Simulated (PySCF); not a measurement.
**BHO2 (oxoborinic acid): levels of theory compared**

We compute a comparison of 6 runs (BLYP/def2-TZVPP, CAM-B3LYP/def2-TZVPP, M06-2X/def2-TZVPP, SVWN5/def2-TZVPP, r2SCAN/def2-TZVPP, CCSD(T)/def2-TZVPP) of BHO2 (oxoborinic acid). Input form: a Python script.

The results are computed with PySCF 2.14.0.

4 further runs of the same task are left out: 4 set aside as unsound or not needed. Runs told in other sessions of the task aren't counted.

### 1 The structure to begin with

BHO2 has 4 atoms, charge 0, and is taken as a singlet. SMILES: `O=BO`. The O3–H4 distance was set to 1.728 Å, away from the relaxed value. At this shape a bond of the SMILES string is far longer than usual.

Bond lengths: O1–B2 1.210 Å, B2–O3 1.322 Å. Angles: O1–B2–O3 177.5°.

### 2 The energy at BLYP/def2-TZVPP (run 1)

input.py reads:

```python
from pyscf import gto, dft

mol = gto.Mole()
mol.atom = '''
O     -3.461152     1.067123     2.161650
B     -1.323494     0.327295     1.821688
O      1.020900    -0.492846     1.557127
H      2.196429    -0.668018    -1.484758
'''
mol.unit = 'bohr'
mol.basis = 'def2-tzvpp'
mol.spin = 0
mol.verbose = 4
mol.charge = 0
mol.max_memory = 1860
mol.build()

calc0 = dft.RKS(mol, xc='blyp')
calc0.conv_tol = 1e-10
calc0.grids.level = 5
calc0.kernel()
if not calc0.converged:
    calc0 = calc0.newton().run(calc0.mo_coeff, calc0.mo_occ)

etot = calc0.e_tot
print(f'total energy: {etot:.8f} hartree')
```

Started as:

```sh
OMP_NUM_THREADS=1 python input.py
```

The log of the run:

```text
PySCF version 2.14.0

[... 82 lines left out ...]
converged SCF energy = -175.914501569002
total energy: -175.91450157 hartree
```

Run time: 13 s. Hardware: 1 thread of Arm Neoverse V2, shared host; peak memory 0.53 GiB.

### 3 A single-point energy at CAM-B3LYP/def2-TZVPP (run 2)

run.py reads:

```python
from pyscf import gto, dft

mol = gto.M(
    atom='O -1.831563 0.564697 1.143896; B -0.700363 0.173197 0.963996; O 0.540237 -0.260803 0.823996; H 1.162300 -0.353500 -0.785700',
    charge=0,
    spin=0,
    basis='def2-tzvpp',
    max_memory=1860,
    verbose=3,
)

mf = dft.RKS(mol)
mf.xc = 'cam-b3lyp'
mf.conv_tol = 1e-10
mf.grids.level = 5
mf.kernel()
if not mf.converged:
    mf = mf.newton().run(mf.mo_coeff, mf.mo_occ)

e_tot = mf.e_tot
print('E = %.10f Eh' % e_tot)
```

Started as:

```sh
OMP_NUM_THREADS=1 python run.py
```

The log of the run:

```text
converged SCF energy = -175.853970364499
E = -175.8539703645 Eh
```

It took 19 s on 1 thread of Arm Neoverse V2, shared host; peak memory 0.54 GiB.

Run 3 isn't shown in full; the table further down has it.

### 4 The energy at SVWN5/def2-TZVPP (run 4)

job.py reads:

```python
from pyscf import gto, dft

mol = gto.M(
    atom='''
O     -3.461152     1.067123     2.161650
B     -1.323494     0.327295     1.821688
O      1.020900    -0.492846     1.557127
H      2.196429    -0.668018    -1.484758
''',
    charge=0,
    max_memory=1860,
    unit='bohr',
    basis='def2-tzvpp',
    verbose=3,
)

mf = dft.RKS(mol)
mf.xc = 'svwn'
mf.grids.level = 5
mf.conv_tol = 1e-10
mf.kernel()
if not mf.converged:
    mf = mf.newton().run(mf.mo_coeff, mf.mo_occ)

etot = mf.e_tot
print('E(%s) = %.9f' % ('SVWN5', etot))
```

Started as:

```sh
OMP_NUM_THREADS=1 python job.py
```

The log of the run:

```text
converged SCF energy = -174.5881472122
E(SVWN5) = -174.588147212
```

Wall time 9.3 s (1 thread of Arm Neoverse V2, shared host); peak memory 0.37 GiB.

Run 5 isn't shown in full; the table further down has it.

### 5 A single-point energy at CCSD(T)/def2-TZVPP (run 6)

job.py reads:

```python
from pyscf import gto, scf, cc

mol = gto.M(
    atom=[
    ('O', (-1.831563, 0.564697, 1.143896)),
    ('B', (-0.700363, 0.173197, 0.963996)),
    ('O', (0.540237, -0.260803, 0.823996)),
    ('H', (1.162300, -0.353500, -0.785700)),
],
    basis='def2-tzvpp',
    verbose=3,
    spin=0,
    max_memory=1860,
)

mf = scf.RHF(mol)
mf.conv_tol = 1e-10
mf.kernel()
if not mf.converged:
    mf = mf.newton().run(mf.mo_coeff, mf.mo_occ)

mycc = cc.CCSD(mf, frozen=3)
mycc.kernel()
e_t = mycc.ccsd_t()
energy = mycc.e_tot + e_t
print('E(%s) = %.9f' % ('CCSD(T)', energy))
```

Started as:

```sh
OMP_NUM_THREADS=1 python job.py
```

The log of the run:

```text
converged SCF energy = -174.984296457394
E(CCSD) = -175.5706669066727  E_corr = -0.5863704492788856
CCSD(T) correction = -0.0288777421937866
E(CCSD(T)) = -175.599544649
```

Wall time 47 s (1 thread of Arm Neoverse V2, shared host); peak memory 0.79 GiB.

### 6 The series

| run | level | integration grid | frozen core orbitals | energy (Eh) | dipole moment (D) of the reference | HOMO energy (eV) | LUMO energy (eV) | wall time |
| --- | --- | --- | --- | --- | --- | --- | --- | --- |
| 1 | BLYP/def2-TZVPP | 5 | – | -175.914502 | 3.86 | -7.56 | -6.15 | 13 s |
| 2 | CAM-B3LYP/def2-TZVPP | 5 | – | -175.853970 | 4.88 | -10.54 | -4.33 | 19 s |
| 3 | M06-2X/def2-TZVPP | 5 | – | -175.847878 | 5.06 | -10.65 | -4.51 | 28 s |
| 4 | SVWN5/def2-TZVPP | 5 | – | -174.588147 | 4.30 | -7.75 | -6.26 | 9.3 s |
| 5 | r2SCAN/def2-TZVPP | 5 | – | -175.831580 | 4.25 | -7.92 | -6.14 | 28 s |
| 6 | CCSD(T)/def2-TZVPP | – | 3 | -175.599545 | 5.73 | -12.78 | -2.02 | 47 s |

### 7 Outcome

```
                                          quantity          value
                               run 6: total energy  -175.59954 Eh
       run 6: dipole moment (Hartree–Fock density)         5.73 D
        run 6: HOMO energy (Hartree–Fock orbitals)      -12.78 eV
        run 6: LUMO energy (Hartree–Fock orbitals)       -2.02 eV
      run 6: HOMO–LUMO gap (Hartree–Fock orbitals)       10.75 eV
run 6: correlation energy (3 core orbitals frozen)     -615.2 mEh
                             run 6: (T) correction     -28.88 mEh
                              run 6: T1 diagnostic          0.026
```

**Reading.** Over runs 1, 2, 3, 4, 5 the dipole moment (its size) runs from 3.86 D (BLYP/def2-TZVPP) to 5.06 D (M06-2X/def2-TZVPP). Over runs 1, 2, 3, 4, 5 the HOMO–LUMO gap runs from 1.40 eV (BLYP/def2-TZVPP) to 6.20 eV (CAM-B3LYP/def2-TZVPP). Totals of different functionals can't be ranked against each other. In all runs a closed-shell determinant meets a far-stretched bond; if it breaks into open shells, such a determinant describes it badly, and no broken-symmetry solution was shown. All runs together took 2.4 min, the longest 47 s.
